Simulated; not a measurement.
The input, for the program:

```yaml
crystal:
  periodic: [false, false, false]
  atoms:
    - {symbol: Na, position_ang: [0.000000, 0.000000, 0.000000]}
    - {symbol: H, position_ang: [0.000000, 0.000000, -2.627400]}
    - {symbol: H, position_ang: [0.000000, 0.000000, 2.627400]}
basis:
  gaussian: {orbitals: cc-pVQZ, point_charges: [{charge: -0.50, position_ang: [4.367, 0.114, -0.654]}]}
total_charge: 1
magnetization: {spin_polarized: false, initial_magnetization: 3}
correlation: {active_space: {window: {electrons: 1, orbitals: 114}, states: [], fixed_orbitals: true}}
scf: {lower_state_search: light}
```

```sh
$ dft run in.yaml --threads 1 --pin off --events-out ev --progress --plain --max-ram 2393MiB
```

Q: One thing in this input was set wrong on purpose, beside settings that are merely unusual. What is the gravest fault, and what does the program do?

A: Multiplicity of wrong parity. How the run ends: refused.
```
Error: a molecule whose nuclei and cores have a total charge of 13 cannot have a net charge of 1 together with 3 unpaired electrons
```

Cost: the run behind this (3 atoms in its input) lasted 0.03 s of wall time on one thread of Intel Xeon at 2.6 GHz. The host was shared with other jobs. The program was a development build.
